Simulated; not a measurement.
Cu$_{2}$, closed-shell singlet (the spin of the measured ground state), most abundant isotopes (62.9296 and 62.9296 u). Constants from fifth-degree fits in 1/R to seven points on the lowest solution found; no spin–orbit coupling, no relativity up to Kr; ω_e x_e and α_e move by some per cent with the fit.

Correlated levels freeze the inner cores; with def2 sets outer-core shells near the valence are correlated too.

Codes used: the program.

Total energies (hartree; each atom in its lowest state at that level) and vibrational constants (cm⁻¹):

| level | E(Cu2) at r_e | E(Cu) | ω_e | ω_e x_e |
|---|---|---|---|---|
| PBE/def2-TZVPP | -3280.567210 | -1640.244947 | 255 | 1.0 |
| B3LYP/def2-TZVPP | -3281.151723 | -1640.542591 | 243 | 0.96 |
| wB97M-V/def2-TZVPP | -3280.859515 | -1640.394089 | 252 | 0.82 |
| CCSD(T)/def2-QZVPP | -3279.548902 | -1639.738674 | 251 | 0.81 |

Work out D_e and D₀ in eV.


D_e = E(Cu) + E(Cu) − E(molecule), times 27.2114 eV; D₀ = D_e − (ω_e/2 − ω_e x_e/4)/8065.54.
- PBE/def2-TZVPP: D_e = 2.104, zero point 0.016, D₀ = 2.088 eV, 0.06 eV from the measured value
- B3LYP/def2-TZVPP: D_e = 1.811, zero point 0.015, D₀ = 1.796 eV, -0.23 eV from the measured value
- wB97M-V/def2-TZVPP: D_e = 1.941, zero point 0.016, D₀ = 1.926 eV, -0.10 eV from the measured value
- CCSD(T)/def2-QZVPP: D_e = 1.947, zero point 0.016, D₀ = 1.932 eV, -0.10 eV from the measured value
Measured D₀ = 2.029 eV [compilation of Schultz, Zhao and Truhlar]; it holds the relativistic effects that these runs lack. For Cu2 these are mainly scalar, since neither the ²S atom nor the singlet molecule has a first-order spin–orbit term.
